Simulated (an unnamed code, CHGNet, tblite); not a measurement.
# Ladder of methods for the cohesive energy of fluorite SrCl2

Reference value: 4.28 ± 0.03 eV/atom (worked out here from tabulated enthalpies at 298 K, brought to a static lattice with a Debye model, atoms in their spin–orbit ground levels; inputs from the CRC Handbook).

Question: What do GFN1-xTB, CHGNet 0.3.0, LDA, PBE, PBEsol, r²SCAN, B3LYP (VWN-RPA form), HSE06, PBE0, r²SCAN0, r²SCANh, Hartree–Fock give, and how far is each from the reference?

Answer: 
| level (code) | value (eV/atom) | cell (Å³/atom) | error (eV/atom) |
|---|---|---|---|
| GFN1-xTB (tblite) | 4.72 | 22.90 | +0.44 |
| CHGNet 0.3.0 | 4.03 | 28.98 | -0.25 |
| LDA (unnamed code) | 4.56 | 26.20 | +0.28 |
| PBE (unnamed code) | 4.03 | 29.09 | -0.25 |
| PBEsol (unnamed code) | 4.25 | 27.47 | -0.03 |
| r²SCAN (unnamed code) | 4.32 | 28.51 | +0.04 |
| B3LYP (VWN-RPA form) (unnamed code) | 3.88 | 29.73 | -0.40 |
| HSE06 (unnamed code) | 4.07 | 28.68 | -0.21 |
| PBE0 (unnamed code) | 4.08 | 28.62 | -0.20 |
| r²SCAN0 (unnamed code) | 4.25 | 28.33 | -0.03 |
| r²SCANh (unnamed code) | 4.29 | 28.44 | +0.01 |
| Hartree–Fock (unnamed code) | 3.45 | 31.37 | -0.83 |

Leaving aside GFN1-xTB (doubt noted below), CHGNet 0.3.0 (doubt noted below): Once the reference is moved by up to 0.10 eV/atom (a margin picked here for doubts on the reference and the settings) and values within 0.03 eV/atom count as equal, the nearest can be r²SCANh (+0.01 eV/atom), PBEsol (-0.03 eV/atom), r²SCAN0 (-0.03 eV/atom), r²SCAN (+0.04 eV/atom) or PBE0 (-0.20 eV/atom). Farthest off among them: Hartree–Fock (-0.83 eV/atom).

Free atoms are spin-polarised, in the lowest state found; at levels without +SOC their spin–orbit coupling is left out.  GFN1-xTB: the free atoms are run in the same model without spin. GFN1-xTB: the method was fitted mainly to molecules. GFN1-xTB: the run uses a supercell at the zone centre in place of a k mesh. CHGNet 0.3.0: free atoms can lie outside what these potentials were trained on. CHGNet 0.3.0: the energies of CHGNet 0.3.0 can hold anion corrections fitted to measured formation enthalpies. Hartree–Fock: the cell is over a tenth larger than the published one: the level's own overestimate first of all, though another phase or state, or a fault of the published cell, is possible. Each level is taken at its own relaxed cell. Cutoffs and k meshes differ between the levels. The unnamed code's density-functional and Hartree–Fock values are scalar-relativistic unless marked +SOC, with PAW data made under PBE.

Machine-learned potentials (CHGNet 0.3.0) are trained on DFT data: a solid inside that data is no test of them.

Differences are worked out from the printed values.

The unnamed code is a program for electronic structure.
